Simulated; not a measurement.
System: hcp Co. Method: r²SCAN-D4 (PAW).

Settings: plane-wave cutoff 560 eV, 24×24×14 k mesh (along the axes of the cell as run), Fermi–Dirac smearing 0.05 eV, spin-polarised with parallel moments, scalar-relativistic PAW data made under PBE.

Response to compression and expansion (c/a is 1.624 at the smallest volume and rises slightly with expansion):

Shape and atoms are relaxed at each volume.

| V (Å³/atom) | P (GPa) | moment (μB per cell of 2 atoms) |
|---|---|---|
| 10.126 | 10.03 | 3.40 |
| 10.337 | 4.76 | 3.46 |
| 10.548 | 0.00 | 3.50 |
| 10.759 | -4.37 | 3.54 |
| 10.970 | -8.34 | 3.57 |

Note: the bulk modulus comes from volumes at which shape and atoms were relaxed.
